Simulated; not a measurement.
hcp Tl, treated with HSE06 (plane waves, PAW).

The geometries come from r²SCAN and were not relaxed again under HSE06. An unreconstructed slab of the (11-20) face has 12 atoms, two equal faces of 34.086 Å² each and an energy of -137370.1716 eV. A bulk cell of 4 atoms with the same orientation and in-plane k mesh has -45790.5498 eV. Energies are extrapolated to zero smearing.

Numerical settings: plane-wave cutoff 500 eV, 6×4×1 k mesh (along the axes of the cell as run), Fermi–Dirac smearing 0.1 eV, scalar-relativistic PAW data made under PBE.

Worked out: γ = (E_slab − N E_bulk per atom)/2A = [-137370.1716 − 12 × (-45790.5498/4)]/(2 × 34.086) = 0.0217 eV/Å². With 16.022 J/m² per eV/Å² this is 0.35 J/m², or 0.74 eV per surface cell and face.

Note: exact exchange on metals is sensitive to the k mesh and can open a false gap; the run warned that its exchange threshold was loose for the stress.
